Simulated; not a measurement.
Consider the formal hydrolysis of a C–C bond: `C=CC(C)F` + H₂O → `C=CC(O)F` + CH₄.

Isolated molecules relaxed with PBE0-D4/def2-TZVP; ΔE leaves out vibrations. CCSD(T)/CBS is the MP2 limit (def2-TZVPP, def2-QZVPP) plus CCSD(T) − MP2 in def2-TZVPP, frozen cores. This one scheme is used for every species. One conformer a species, not always the lowest.

```json
{"level": "HF/def2-TZVPP", "ΔE (kcal/mol)": "-0.1"}
{"level": "CCSD(T)/def2-TZVPP", "ΔE (kcal/mol)": "1.7"}
```

(1) What does CCSD(T)/CBS give? (Best estimate.)

Largest T1 diagnostic among the species: 0.012.

## Answers

(1) The calculation gave: +3.2 kcal/mol. The listed levels differ from it by -3.3, -1.5 kcal/mol.

The D4 term adds +0.8 kcal/mol with B3LYP and +0.5 kcal/mol with PBE0; it sums over pairs of atoms, weighted by their polarisabilities, and B3LYP, whose exchange is more repulsive, gets the larger term. From PBE to PBE0 (25 % exact exchange), in def2-TZVPP and without D4, ΔE moves by +0.8 kcal/mol.

CCSD(T)/CBS has its own doubt, a few kJ/mol and more with outer-core shells, so smaller differences from it don't rank the levels.

B3LYP here is the variant with VWN-RPA as its local correlation; programs differ in this.

Wall times of runs on species here (3 to 12 atoms): PBE0-D4/def2-TZVPP single point (4 runs), 0.2 to 2 s each; CCSD(T)/def2-TZVPP single point (4 runs), 0.3 to 90 s each. They ran on 2 to 4 threads of Arm Neoverse V2 or Intel Xeon Platinum 8375C (where recorded). Some hosts were shared, so the times are rough. The program was a development build.
